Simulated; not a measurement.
# Cubic perovskite KNbO3 (cubic high-temperature phase)

Level of theory: LDA (PAW).

Settings: plane-wave cutoff 520 eV, 8×8×8 k mesh, Fermi–Dirac smearing 0.01 eV, no spin polarisation, scalar-relativistic PAW data made under PBE.

Cell: measured lattice: a = b = c = 4.0200 Å, α = β = γ = 90.00°.

```
Property                                      Result
-------------------------------------------  -------
band gap                                     1.46 eV
smallest direct gap on the k points sampled  2.12 eV
```

Note: held by symmetry at 0 K, a high-temperature phase can be a saddle point; cell and atoms aren't relaxed at this level (pressure -9.2 GPa).

Spin–orbit coupling is not included.

The result took about 14 core-seconds (a rough figure).
